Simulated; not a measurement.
C3H6O, SMILES CC(C)=O.

The structure is a stationary point at PBE0-D3(BJ)/def2-SVP.

Two levels are set side by side: PBE/def2-SVPD and PBE0/def2-SVPD. Energy differences of separate SCF runs at the same geometry; the states with an electron removed or added have multiplicity 2 and 2. Differences are taken from unrounded values.

```tsv
quantity	PBE0
vertical ionisation energy (eV)	9.65
vertical singlet–triplet gap (eV)	3.83
```

Problem. What does PBE give, and how far is it from PBE0? (The exact figures need the calculation; the answer reports its results.)

Solution. 
| quantity | PBE | PBE minus PBE0 |
|---|---|---|
| vertical ionisation energy (eV) | 9.54 | -0.11 |
| vertical singlet–triplet gap (eV) | 3.87 | 0.04 |

On these quantities the two levels nearly agree.
